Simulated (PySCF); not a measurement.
Geometry:
```tsv
atom	x (Å)	y (Å)	z (Å)
C1	1.998	0.067	0.162
N2	0.565	0.060	0.028
C3	-0.219	-1.061	-0.031
C4	-1.522	-0.669	-0.252
C5	-1.522	0.749	-0.336
C6	-0.218	1.165	-0.163
H7	2.322	0.993	0.656
H8	2.503	-0.004	-0.816
H9	2.319	-0.780	0.784
H10	0.215	-2.051	0.094
H11	-2.382	-1.331	-0.333
H12	-2.381	1.398	-0.495
H13	0.216	2.163	-0.156
```

Geometry: PBE0-D3(BJ)/def2-SVP; GIAO shifts from PySCF 2.14.0 with density-fitted response routines, gas phase, non-relativistic, averaged over equivalent atoms.

At PBE0/cc-pVDZ (119 basis functions, 9.4 s wall time on 1 thread of an Arm Neoverse V1, shared host):
| atoms | δ (ppm) |
| --- | --- |
| C3/C6 | 118.3 |
| C4/C5 | 108.7 |
| C1 | 35.6 |
| N2 | 162.8 |
| H10/H13 | 6.34 |
| H11/H12 | 6.08 |
| H7/H8/H9 | 3.39 |

Shifts are taken against calculated references (same method and geometry level): ¹³C (σref 196.75) and ¹H (σref 31.29) vs TMS; ¹⁵N (σref 273.12) vs NH3.

Predict the values at PBE0/pcSseg-2 on the same geometry.

## Answers


| atoms | δ at PBE0/pcSseg-2 | change |
| --- | --- | --- |
| C3/C6 | 128.1 | +9.8 |
| C4/C5 | 117.9 | +9.2 |
| C1 | 37.5 | +1.9 |
| N2 | 175.6 | +12.8 |
| H10/H13 | 6.64 | +0.30 |
| H11/H12 | 6.39 | +0.31 |
| H7/H8/H9 | 3.59 | +0.20 |

Referencing at the same level of theory: ¹³C (σref 184.13) and ¹H (σref 31.25) vs TMS; NH3 for ¹⁵N (σref 261.69).

The largest change is at N2 (pyrrole-type ring nitrogen). Cost: 314 basis functions, 43 s wall time on 1 thread of an Arm Neoverse V1, shared host. The order of the carbon signals is the same at both levels.

Experimental scales use liquid or dissolved standards, which lie at an offset from isolated NH3 (liquid NH3: subtract about 20 ppm). Unscaled 15N shifts of sp2 nitrogen come out 20 to 40 ppm too high even then.
